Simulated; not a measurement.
Species: CH2O, charge 0, multiplicity 3. 
Coordinates optimised at B3LYP-D3(BJ)/def2-TZVP:
```
C
O 1 1.3013
H 1 1.0996 2 114.04
H 1 1.0996 3 113.99 2 -133.37
```
Charge 0, spin multiplicity 3.

Basis-set convergence of Hartree-Fock and MP2 correlation energies (hartree) with the program. Correlated levels leave the core frozen; radicals and triplets are spin-unrestricted; no spin-orbit term is included. No relativistic terms.

```tsv
basis	functions	E(HF)	E(corr, MP2)
aug-cc-pVDZ	64	-113.81288	-0.27687
aug-cc-pVTZ	138	[?]	[?]
```

Question: Some entries are withheld; supply them.

Answer: 
- aug-cc-pVTZ, E(HF): -113.84127
- aug-cc-pVTZ, E(corr, MP2): -0.34339
